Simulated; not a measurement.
System: P2, charge 0, singlet. P2 (phosphanylidynephosphane, SMILES P#P).
B3LYP-D3(BJ)/def2-TZVP minimum from the program:
```
P
P 1 1.8895
```

Property: atomisation energy (electronic, to ground-state atoms), in kcal/mol. Open shells are spin-unrestricted; no spin-orbit coupling. CBS(X,Y): correlation extrapolated as X^-3, Hartree-Fock from the larger set (Q,5: extrapolated as (X+1)exp(-9√X)). A bracket is a step between two methods taken in the basis named. The functionals are non-relativistic, so their misses hold any scalar relativity. Double hybrids freeze cores in their MP2 part. '+ core + X2C': CCSD(T) terms for core correlation (cc-pwCVTZ, 1s frozen past Ne) and scalar relativity (cc-pVTZ-DK). The restricted determinant of P2 (P#P, singlet) is unstable towards broken spin symmetry in at least one set run.

CCSD(T)/CBS(cc-pV(Q+d)Z,cc-pV(5+d)Z) + [CCSDT(Q) - CCSD(T)]/cc-pV(5+d)Z + [CCSDTQ - CCSDT(Q)]/cc-pV(D+d)Z + core + X2C gives 117.1 kcal/mol.

Question: What does PBE/def2-TZVPD give here, and how do the other levels compare?

Answer: PBE gives 122.0 kcal/mol, 4.9 kcal/mol above it. Differences of the others: r2SCAN/def2-TZVPD -4.0; B3LYP/def2-TZVPD -0.9; wB97M-V/def2-TZVPD 2.7; B2PLYP/def2-TZVPD -1.7; CCSD(T)/CBS(cc-pV(Q+d)Z,cc-pV(5+d)Z) + core + X2C -0.5 kcal/mol. Nearer than PBE: r2SCAN/def2-TZVPD, B3LYP/def2-TZVPD, wB97M-V/def2-TZVPD, B2PLYP/def2-TZVPD, CCSD(T)/CBS(cc-pV(Q+d)Z,cc-pV(5+d)Z) + core + X2C.
